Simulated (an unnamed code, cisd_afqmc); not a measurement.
System: AlF2, charge 0, doublet. AlF2 (SMILES [F][Al][F], doublet).
B3LYP-D3(BJ)/def2-TZVP minimum from the unnamed code:
```xyz
3

Al    -0.0022     0.4808     0.0049
F      1.4323    -0.3405    -0.0081
F     -1.4291    -0.3540     0.0011
```
Charge 0, spin multiplicity 2.

Atomisation energy term by term, kcal/mol (programs: unnamed code, cisd_afqmc). Open shells are spin-unrestricted; no spin-orbit coupling. Cores are frozen in correlated methods. Rows without X2C or -DK are non-relativistic. The Monte Carlo rows (phaseless AFQMC, CISD trial, step 0.005/hartree) carry one-sigma bars that omit the constraint's bias. Outlying blocks are dropped, and bars are widened where a walk drifts. Over all cases where full CI ran beside it in this data, AFQMC minus full CI had a median of +0.1 mEh and passed +0.4 mEh in a tenth of the cases. CBS(X,Y): correlation extrapolated as X^-3, Hartree-Fock from the larger set (Q,5: extrapolated as (X+1)exp(-9√X)). A bracket is a step between two methods taken in the basis named. '+ core + X2C': CCSD(T) terms for core correlation (cc-pwCVTZ, 1s frozen past Ne) and scalar relativity (cc-pVTZ-DK). Where a partner has so few electrons that a lower coupled-cluster level is exact, that level stands in.

```json
[
 {"term": "Hartree-Fock", "basis": "CBS(cc-pV(Q+d)Z,cc-pV(5+d)Z)", "kcal/mol": "205.05"},
 {"term": "CCSD correlation", "basis": "CBS(cc-pV(Q+d)Z,cc-pV(5+d)Z)", "kcal/mol": "61.66"},
 {"term": "(T)", "basis": "CBS(cc-pV(Q+d)Z,cc-pV(5+d)Z)", "kcal/mol": "5.96"},
 {"term": "CCSDT(Q) - CCSD(T)", "basis": "cc-pV(D+d)Z", "kcal/mol": "0.45"},
 {"term": "core correlation", "basis": "cc-pwCVTZ", "kcal/mol": "-0.76"},
 {"term": "scalar relativity", "basis": "X2C, cc-pVTZ-DK", "kcal/mol": "-0.88"},
 {"term": "minus zero-point energy", "basis": "B3LYP-D3(BJ)/def2-TZVP, harmonic", "kcal/mol": "-2.66"},
 {"term": "sum: D0", "basis": "", "kcal/mol": "268.8"}
]
```

The step beyond CCSD(T) by other levels: AFQMC/CISD in cc-pV(D+d)Z 0.54 ± 0.27; AFQMC/CISD in cc-pV(T+d)Z -0.11 ± 0.26 kcal/mol.
